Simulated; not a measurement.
Mulliken charges of C₂H₂O₃S, SMILES `C#CS(=O)(=O)O` from PBE/def2-TZVPP (PBE0-D4/def2-TZVP geometry).

| atom | x (Å) | y (Å) | z (Å) | charge (e) |
| --- | --- | --- | --- | --- |
| C1 | 1.486 | -1.300 | -0.629 | 0.050 |
| C2 | 0.678 | -0.450 | -0.378 | -0.301 |
| S3 | -0.421 | 0.809 | -0.044 | 0.686 |
| O4 | -0.897 | 1.315 | -1.276 | -0.319 |
| O5 | 0.157 | 1.638 | 0.957 | -0.341 |
| O6 | -1.621 | 0.012 | 0.605 | -0.221 |
| H7 | 2.202 | -2.057 | -0.855 | 0.222 |
| H8 | -1.492 | -0.022 | 1.564 | 0.225 |

Problem. By hand: the dipole of these point charges (1 e Å = 4.8032 D).

Solution. Σ q r = (0.325, -0.817, 0.161) e Å, of length 0.894 e Å = 4.29 D.

Problem. How does the dipole of the full density compare? (Estimate.)

Solution. The program gave: (0.187, -0.672, 0.326) e Å, 3.70 D; the point charges give 1.16 times that, at 16° from its direction.

Point charges leave out the atoms' own dipoles, such as those of lone pairs, and Mulliken's split depends on the basis, so the two needn't agree.

Wall times of runs on this molecule (8 atoms): PBE0-D4/def2-TZVPP single point, 2.3 s; PBE0-D4/def2-TZVP relaxation, 29 s; PBE0-D4/def2-TZVP vibrational analysis, 1.8 min. They ran on 4 threads of Arm Neoverse V1. The hosts were shared, and the program was a development build.
